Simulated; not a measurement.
The same path of CH8Si2 (11 atoms, charge 0, multiplicity 1) was run twice with different band settings. Lost on the way: Si1–H2, Si1–C3. Made: H2–C3.

Theory: RKS B3LYP-D4/def2-SVP.

Relaxed end points:

```xyz
11
Properties=species:S:1:pos:R:3
Si 0.168 -0.118 0.583
H 0.139 -0.480 2.034
C 1.956 0.105 0.002
H 2.529 -0.827 0.132
H 1.989 0.382 -1.064
H 2.458 0.899 0.578
H -0.591 1.161 0.421
Si -0.912 -1.807 -0.649
H -2.311 -2.020 -0.169
H -0.961 -1.445 -2.100
H -0.167 -3.099 -0.520
```

```xyz
11
Properties=species:S:1:pos:R:3
Si -0.839 0.558 0.174
H 1.204 -0.277 1.508
C 1.987 -0.143 0.743
H 2.426 -1.122 0.508
H 1.592 0.291 -0.192
H 2.747 0.541 1.145
H -0.312 1.050 -1.178
Si -1.043 -1.672 -0.702
H -1.275 -2.702 0.357
H -2.279 -1.629 -1.556
H 0.089 -2.142 -1.561
```

Common settings: spring 5.0 eV/Å²; optimiser quadratic models (default); start path through a guess of the saddle point; force threshold 0.03 eV/Å; iteration limit 60; end points relaxed.

| run | movable images | climbing image |
| --- | --- | --- |
| 1 | 9 | yes |
| 2 | 8 | no |

Task: What does each run give, and how far can it be trusted?

Result: Run 1: converged after 31 iterations, highest image 2.890 eV above the first end. The profile has 2 maxima (images 3, 7) with wells between them (image 4): this band takes more than one step, which may be the mechanism or a detour left from its start path. A structure lower than the last end lies on the path between it and the top, so the climb from that side starts below the end, which may itself be a saddle point or a shallow side well. Neighbouring images differ by up to 2.0 eV, so the band resolves the path poorly. A vibrational analysis at the climbing image gives one clearly imaginary mode, 1150i cm⁻¹: a first-order saddle point.
Run 2: converged after 46 iterations, highest image 2.226 eV above the first end. Beside the main top the profile has a ripple of under 15 meV (maxima at images 2, 6), which may be a very shallow well or noise. A structure lower than the last end lies on the path between it and the top, so the climb from that side starts below the end, which may itself be a saddle point or a shallow side well. Neighbouring images differ by up to 2.1 eV, so the band resolves the path poorly. No image climbed, so the highest image needn't sit at the top of the path.
The orbitals stay closed-shell, which can raise the energy where a bond breaks towards radicals; this wasn't checked here.

Wall times: B3LYP-D4/def2-SVP relaxation (2 runs, 11 atoms), 8.9 to 29 s each; B3LYP-D4/def2-SVP vibrational analysis, 86 s; B3LYP-D4/def2-SVP path search (2 runs, 11 atoms), 8.2 to 11 min each. They ran on 2 threads of Arm Neoverse V1. Launch command: `dft run input.yaml --threads 2 --pin off --max-ram 3072MiB --backend cpu --events-out ev --progress --plain --runs-dir out`. Each time covers all that its run computed. The hosts were shared with other jobs. The program was a development build.
